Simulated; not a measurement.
We consider rock-salt ZrC, described by PBE (plane waves, PAW).

Settings: plane-wave cutoff 520 eV, 16×16×16 k mesh, Fermi–Dirac smearing 0.1 eV, perturbation theory, force constants from a 4×4×4 q mesh, scalar-relativistic PAW data made under PBE.

Quasi-harmonic results against temperature at zero pressure (zero-point motion included, B isothermal):

```json
[
 {"T (K)": "100", "a (Å)": "4.7182", "linear α (10⁻⁶/K)": "2.33", "B (GPa)": "217.7", "C_P (J/K per mol of atoms)": "6.82", "Grüneisen γ": "1.77"},
 {"T (K)": "200", "a (Å)": "4.7200", "linear α (10⁻⁶/K)": "4.93", "B (GPa)": "215.9", "C_P (J/K per mol of atoms)": "14.93", "Grüneisen γ": "1.70"},
 {"T (K)": "300", "a (Å)": "4.7227", "linear α (10⁻⁶/K)": "6.33", "B (GPa)": "213.5", "C_P (J/K per mol of atoms)": "19.41", "Grüneisen γ": "1.67"},
 {"T (K)": "400", "a (Å)": "4.7258", "linear α (10⁻⁶/K)": "7.09", "B (GPa)": "210.9", "C_P (J/K per mol of atoms)": "21.77", "Grüneisen γ": "1.66"},
 {"T (K)": "500", "a (Å)": "4.7293", "linear α (10⁻⁶/K)": "7.57", "B (GPa)": "208.2", "C_P (J/K per mol of atoms)": "23.12", "Grüneisen γ": "1.66"},
 {"T (K)": "900", "a (Å)": "4.7448", "linear α (10⁻⁶/K)": "8.66", "B (GPa)": "196.6", "C_P (J/K per mol of atoms)": "25.47", "Grüneisen γ": "1.68"},
 {"T (K)": "1000", "a (Å)": "4.7489", "linear α (10⁻⁶/K)": "8.88", "B (GPa)": "193.6", "C_P (J/K per mol of atoms)": "25.82", "Grüneisen γ": "1.68"}
]
```

The crystal is taken as a harmonic solid at every temperature: melting, phase changes and anharmonicity beyond the change of volume are not seen, nor the electrons' share in a metal.
